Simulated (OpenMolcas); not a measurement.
**NOF (nitrosyl fluoride): a chain of runs**

Wanted: the energy (UHF/STO-3G), then the energy (CASSCF(4,4)/STO-3G), then a single-point energy (CASPT2(4,4)/STO-3G), then the energy (SC-NEVPT2(4,4)/STO-3G), then the energy (MRCI(4,4)/STO-3G) of NOF (nitrosyl fluoride). 

The results are computed with OpenMolcas 26.06.

3 further runs of the same task are left out: 3 that didn't finish.

### Step 1. The system as given

NOF has 3 atoms, charge 0, and is taken as a singlet. SMILES: `O=NF`. The N2–F3 distance was set to 2.984 Å, away from the relaxed value. At this shape a bond of the SMILES string is far longer than usual.

Bond lengths: O1–N2 1.139 Å.

### Step 2. A single-point energy at UHF/STO-3G (run 1)

Contents of mol.xyz:

```xyz
3

O      2.057066    -0.477172     1.081908
N      1.323096    -1.201882     0.599148
F     -1.028520     0.238580    -0.540950
```

Contents of step1.inp:

```
* FNO Hartree-Fock

&GATEWAY
  BasLib=$CurrDir
  Coord=mol.xyz
  Basis=STO-3G
  Group=NoSym

&SEWARD

&SCF
  UHF
  Scramble=0.25
  PrOrbitals=1 1
```

The basis set STO-3G is read from a file made from the Basis Set Exchange's data (not shown).

Started as:

```console
export MOLCAS_MEM=1860
pymolcas step1.inp > step1.log
```

Standard output, shortened:

```text
--- Start Module: gateway ---
[...]
--- Stop Module: gateway /rc=_RC_ALL_IS_WELL_ ---
--- Start Module: seward ---
[...]
      Basis functions           15
--- Stop Module: seward /rc=_RC_ALL_IS_WELL_ ---
--- Start Module: scf ---
[...]
       Convergence after  39 Iterations
[...]
::    Total SCF energy                               -225.5130123944
[...]
      Total spin, S                                     0.6861672303
[...]
      Total electronic charge=   24.000000
      Total            charge=   -0.000000
[...]
      Dipole Moment (debye):
      Origin of the operator (angstrom)=    0.6509   -0.4068    0.3147
                   X=  1.5640E-01               Y=  1.5668E-01               Z=  1.0299E-01           Total=  2.4417E-01
      Quadrupole Moment (debye*angstrom):
[...]
--- Stop Module: scf /rc=_RC_ALL_IS_WELL_ ---
[...]
```

Wall time 2.2 s (1 thread of Arm Neoverse V1, shared host); peak memory 0.37 GiB.

### Step 3. A single-point energy at CASSCF(4,4)/STO-3G (run 2)

mol.xyz is that of step 2.

Contents of step2.input:

```
* FNO CASSCF
&GATEWAY
BasLib
$CurrDir
Coord
mol.xyz
Basis
STO-3G
Group
NoSym
&SEWARD
&RASSCF
FileOrb
$CurrDir/step1.UnaOrb
Spin
1
Nactel
4 0 0
Inactive
10
Ras2
4
OrbListing
Nothing
OrbAppear
Compact
```

The basis set STO-3G is read from a file made from the Basis Set Exchange's data (not shown).

Started as:

```console
export MOLCAS_MEM=1860
pymolcas step2.input > step2.log
```

Standard output, shortened:

```text
--- Start Module: gateway ---
[...]
--- Stop Module: gateway /rc=_RC_ALL_IS_WELL_ ---
--- Start Module: seward ---
[...]
      Basis functions           15
--- Stop Module: seward /rc=_RC_ALL_IS_WELL_ ---
--- Start Module: rasscf ---
[...]
      Number of active orbitals                  4
[...]
      Spin quantum number                      0.0
[...]
      Active orbitals                            4
[...]
      Number of CSFs                            20
[...]
      Number of root(s) required                 1
[...]
      Convergence after 27 iterations
[...]
      printout of CI-coefficients larger than  0.05 for root  1
      energy=    -225.558055
      conf/sym  1111     Coeff  Weight
             1  2200  -0.68839 0.47388
             6  2020   0.68657 0.47138
            14  0202   0.16262 0.02645
            20  0022  -0.16219 0.02630
      Natural orbitals and occupation numbers for root  1
      sym 1:   1.892505   1.002638   0.997365   0.107492
      ************************************************************************************************************************
      *                                                    Final results                                                     *
[...]
::    RASSCF root number  1 Total energy:   -225.55805490
[...]
      Total electronic charge=   24.000000
      Total            charge=   -0.000000
[...]
      Dipole Moment (debye):
      Origin of the operator (angstrom)=    0.6509   -0.4068    0.3147
                   X=  2.5775E-01               Y=  2.5451E-01               Z=  1.6949E-01           Total=  3.9992E-01
      Quadrupole Moment (debye*angstrom):
[...]
--- Stop Module: rasscf /rc=_RC_ALL_IS_WELL_ ---
[...]
```

Run time: 2 s. Hardware: 1 thread of Arm Neoverse V1, shared host; peak memory 0.37 GiB.

### Step 4. A single-point energy at CASPT2(4,4)/STO-3G (run 3)

mol.xyz is that of step 3.

Contents of step3.inp:

```
&GATEWAY
BasLib = $CurrDir
Coord = mol.xyz
Basis = STO-3G
Group = NoSym
&SEWARD
&RASSCF
FileOrb = $CurrDir/step2.RasOrb
Spin = 1
Nactel = 4 0 0
Inactive = 10
Ras2 = 4
OrbListing = Nothing
OrbAppear = Compact
&CASPT2
Imaginary = 0.1
Frozen = 3
```

The basis set STO-3G is read from a file made from the Basis Set Exchange's data (not shown).

Started as:

```console
export MOLCAS_MEM=1860
pymolcas step3.inp > step3.log
```

Standard output:

```text
--- Start Module: gateway ---

                                              &GATEWAY

                       available to each process: 1.9 GB of memory, 1 thread

 Basis Set     1 Label: O.STO-3G
 Basis set is read from library:.
 basistype.tbl is not found

 Basis Set     2 Label: N.STO-3G
 Basis set is read from library:.
 basistype.tbl is not found

 Basis Set     3 Label: F.STO-3G
 Basis set is read from library:.
 basistype.tbl is not found

++    Symmetry information:
      ---------------------

                    Character Table for C1

                             E
                    a        1  x, y, xy, Rz, z, xz, Ry, yz, Rx, I
--

++    Basis set information:
      ----------------------

      Basis set label: O.STO-3G.........

      Electronic valence basis set:
      ------------------
      Associated Effective Charge   8.000000 au
      Associated Actual Charge      8.000000 au
      Nuclear Model: Point charge

      Shell  nPrim  nBasis  Cartesian Spherical Contaminant
         s       6       2        X
         p       3       1        X

      Basis set label: N.STO-3G.........

      Electronic valence basis set:
      ------------------
      Associated Effective Charge   7.000000 au
      Associated Actual Charge      7.000000 au
      Nuclear Model: Point charge

      Shell  nPrim  nBasis  Cartesian Spherical Contaminant
         s       6       2        X
         p       3       1        X

      Basis set label: F.STO-3G.........

      Electronic valence basis set:
      ------------------
      Associated Effective Charge   9.000000 au
      Associated Actual Charge      9.000000 au
      Nuclear Model: Point charge

      Shell  nPrim  nBasis  Cartesian Spherical Contaminant
         s       6       2        X
         p       3       1        X
--

++    Molecular structure info:
      -------------------------

                    ************************************************
                    **** Cartesian Coordinates / bohr, angstrom ****
                    ************************************************

     Center  Label                x              y              z                     x              y              z
        1      O1               3.887291      -0.901724       2.044510              2.057066      -0.477172       1.081908
        2      N2               2.500289      -2.271228       1.132226              1.323096      -1.201882       0.599148
        3      F3              -1.943621       0.450851      -1.022247             -1.028520       0.238580      -0.540950

                    ***************************************
                    *    InterNuclear Distances / bohr    *
                    ***************************************

               1 O1            2 N2            3 F3
    1 O1       0.000000
    2 N2       2.152110        0.000000
    3 F3       6.725623        5.639131        0.000000

                    *******************************************
                    *    InterNuclear Distances / angstrom    *
                    *******************************************

               1 O1            2 N2            3 F3
    1 O1       0.000000
    2 N2       1.138848        0.000000
    3 F3       3.559046        2.984100        0.000000
--

            Nuclear Potential Energy             47.89823666 au

--- Stop Module: gateway /rc=_RC_ALL_IS_WELL_ ---

--- Start Module: seward ---

                                              &SEWARD

                       available to each process: 1.9 GB of memory, 1 thread

               SEWARD will generate:
                  Multipole Moment integrals up to order  2
                  Kinetic Energy integrals
                  Nuclear Attraction integrals (point charge)
                  One-Electron Hamiltonian integrals
                  Velocity integrals
                  Orbital angular momentum around (  1.2299  -0.7687   0.5946 )
                  Velocity quadrupole around (  1.2299  -0.7687   0.5946 )
                  Two-Electron Repulsion integrals

                   Integrals are discarded if absolute value <: 1.00E-14
                   Integral cutoff threshold is set to       <: 1.00E-16

            Nuclear Potential Energy             47.89823666 au

      Basis set specifications :
      Symmetry species         a
      Basis functions           15

--- Stop Module: seward /rc=_RC_ALL_IS_WELL_ ---

--- Start Module: rasscf ---

                                              &RASSCF

                       available to each process: 1.9 GB of memory, 1 thread

      Header of the ONEINT file:
      --------------------------

      OrdInt status: non-squared

      Cartesian coordinates in angstrom:
      -----------------------------------------------------
      No.  Label        X            Y            Z
      -----------------------------------------------------
       1   O1         2.05706600  -0.47717200   1.08190800
       2   N2         1.32309600  -1.20188200   0.59914800
       3   F3        -1.02852000   0.23858000  -0.54095000
      -----------------------------------------------------
      Nuclear repulsion energy =   47.89823666

++    Wave function specifications:
      -----------------------------

      Number of closed shell electrons          20
      Number of electrons in active shells       4
      Max number of holes in RAS1 space          0
      Max nr of electrons in RAS3 space          0
      Number of inactive orbitals               10
      Number of active orbitals                  4
      Number of secondary orbitals               1
      Spin quantum number                      0.0
      State symmetry                             1
--

++    Orbital specifications:
      -----------------------

      Symmetry species                           1
                                                 a
      Frozen orbitals                            0
      Inactive orbitals                         10
      Active orbitals                            4
      RAS1 orbitals                              0
      RAS2 orbitals                              4
      RAS3 orbitals                              0
      Secondary orbitals                         1
      Deleted orbitals                           0
      Number of basis functions                 15
--

++    CI expansion specifications:
      ----------------------------

      Number of CSFs                            20
      Number of spin combinations               21
      Number of determinants                    36
      Number of root(s) required                 1
      Root chosen for geometry opt.              1
      CI root used                               1

      highest root included in the CI            1
      max. size of the explicit Hamiltonian     20
--

++    Optimization specifications:
      ----------------------------

      RASSCF algorithm: Conventional
      Maximum number of macro iterations       200
      Maximum number of SX iterations          100
      Threshold for RASSCF energy            1.000E-08
      Threshold for max MO rotation          1.000E-01
      Threshold for max BLB element          1.000E-04
      Level shift parameter                  5.000E-01
      Make Quasi-Newton update
--

      The MO-coefficients are taken from the file:
      step2.RasOrb
      Title: RASSCF average (pseudo-natural) orbitals

      Total molecular charge    0.00

      ************************************************************************************************************************
      *                                            Wave function control section                                             *
      ************************************************************************************************************************

                                         RASSCF iterations: Energy and convergence statistics
                                         ----------------------------------------------------

          iter iter root      energy       change     param      element    value   shift minimum  type update hh:mm:ss
 Nr of preliminary CI iterations:   1
        1   1    3    1  -225.55805490    0.00E+00  -2.80E-05    7  14 1 -7.98E-06   0.07   0.00    SX    NO    0:00:00
        2   1    3    1  -225.55805490   -5.63E-10  -2.80E-05    7  14 1 -8.01E-06   0.07   0.00    SX    NO    0:00:00
        3   1    3    1  -225.55805490   -4.41E-10  -2.79E-05    7  14 1 -8.01E-06   0.07   0.00    SX    NO    0:00:00
        4   1    3    1  -225.55805490   -3.89E-10  -2.79E-05    7  14 1 -8.02E-06   0.07   0.00    SX    NO    0:00:00
      Convergence after  4 iterations
        5   1    3    1  -225.55805490   -3.68E-10  -2.79E-05    7  14 1 -8.01E-06   0.07   0.00    SX    NO    0:00:00

      ************************************************************************************************************************
                                                      Wave function printout:
                       occupation of active orbitals, and spin coupling of open shells (u,d: Spin up or down)
      ************************************************************************************************************************

      Note: transformation to natural orbitals
      has been made, which may change the order of the CSFs.

      printout of CI-coefficients larger than  0.05 for root  1
      energy=    -225.558055
      conf/sym  1111     Coeff  Weight
             1  2200  -0.68839 0.47388
             6  2020   0.68657 0.47138
            14  0202   0.16262 0.02645
            20  0022  -0.16219 0.02630

      Natural orbitals and occupation numbers for root  1
      sym 1:   1.892506   1.002642   0.997361   0.107491

      ************************************************************************************************************************
      *                                                    Final results                                                     *
      ************************************************************************************************************************

++    Final optimization conditions:
      ------------------------------

      Average CI energy                            -225.55805490
      RASSCF energy for state  1                   -225.55805490
      Super-CI energy                                -0.00000000
      RASSCF energy change                           -0.00000000
      Max change in MO coefficients               1.947E-05
      Max non-diagonal density matrix element    -2.795E-05
      Maximum BLB matrix element                 -8.013E-06
      (orbital pair   7,  14 in symmetry   1)
      Norm of electronic gradient            9.528E-06
--

      Final state energy(ies):
      ------------------------

::    RASSCF root number  1 Total energy:   -225.55805490
      Von Neumann Entropy (Root   1) =  1.30210

      Mulliken population analysis for root number:  1
      -----------------------------------------------

++    Molecular charges:
      ------------------

      Mulliken charges per centre
      ---------------------------

                O1      N2      F3
      Total    8.0342  6.9659  8.9999

      N-E     -0.0342  0.0341  0.0001

      Total electronic charge=   24.000000

      Total            charge=   -0.000000
--

      Expectation values of various properties for root number:  1
      -----------------------------------------------------------

++    Molecular properties:
      ---------------------

      Charge (e):
                      =   -0.0000
      Dipole Moment (debye):
      Origin of the operator (angstrom)=    0.6509   -0.4068    0.3147
                   X=  2.5776E-01               Y=  2.5454E-01               Z=  1.6950E-01           Total=  3.9995E-01
      Quadrupole Moment (debye*angstrom):
      Origin of the operator (angstrom)=    0.6509   -0.4068    0.3147
                  XX= -1.3005E+01              XY= -1.0347E+00              XZ= -3.6507E-03              YY= -1.2962E+01
                  YZ= -6.3397E-01              ZZ= -1.3162E+01
      In traceless form (debye*angstrom)
                  XX=  5.7029E-02              XY= -1.5520E+00              XZ= -5.4761E-03              YY=  1.2161E-01
                  YZ= -9.5096E-01              ZZ= -1.7864E-01
--

      Average orbitals are written to the RASORB file
      Natural orbitals for root   1 are written to the RASORB.1 file
      Spin density orbitals for root   1 are written to the SPDORB.1 file

--- Stop Module: rasscf /rc=_RC_ALL_IS_WELL_ ---

--- Start Module: caspt2 ---

                                              &CASPT2

                       available to each process: 1.9 GB of memory, 1 thread

 ###############################################################################
 ###    WARNING: User changed nr of frozen orbitals.                         ###
 ###############################################################################

++    Wave function specifications:
      -----------------------------

      Number of closed shell electrons          14
      Number of electrons in active shells       4
      Max number of holes in RAS1 space          0
      Max number of electrons in RAS3 space      0
      Number of inactive orbitals                7
      Number of active orbitals                  4
      Number of secondary orbitals               1
      Spin quantum number                      0.0
      State symmetry                             1
      Number of CSFs                            20
      Number of CASSCF root(s) available         1
      CASPT2 state passed to geometry opt.       1
      A file JOBMIX will be created
      This is a CASSCF or RASSCF reference function
--

++    Orbital specifications:
      -----------------------

      Symmetry species                           1
                                                 a
      Frozen orbitals                            3
      Inactive orbitals                          7
      Active orbitals                            4
      Secondary orbitals                         1
      Deleted orbitals                           0
      Number of basis functions                 15
--

++    CASPT2 specifications:
      ----------------------

      Type of calculation                        SS-CASPT2
      Fock operator                              state-specific
      IPEA shift                                 0.25
      Real shift                                 0.00
      Imaginary shift                            0.10
      The input orbitals will be transformed to quasi-canonical
--

--------------------------------------------------------------------------------
 Estimated memory requirements:
  POLY3 :                   250840
  RHS:                      253264
  SIGMA :                   251792
  PRPCTL:                        0
 Available workspace:    232490254

++ CASPT2 computation for group   1

********************************************************************************
 Multi-State initialization phase begins for group   1
--------------------------------------------------------------------------------
********************************************************************************
 Compute H0 matrices for state    1
--------------------------------------------------------------------------------
--------------------------------------------------------------------------------
 H0 matrices have been computed.

********************************************************************************
  CASPT2 EQUATION SOLUTION
--------------------------------------------------------------------------------
 Invalid disk address                    -8
 I/O error in DaFile_checkarg
 Unit =                    45

--- Stop Module: caspt2 /rc=-6 ---

.########################.
.# Non-zero return code #.
.########################.

    Timing: Wall=1.39 User=1.09 System=0.29
```

Wall time 1.6 s (1 thread of Arm Neoverse V1, shared host); peak memory 0.37 GiB.

The run ended with an error.

[end of part 1 of 2]
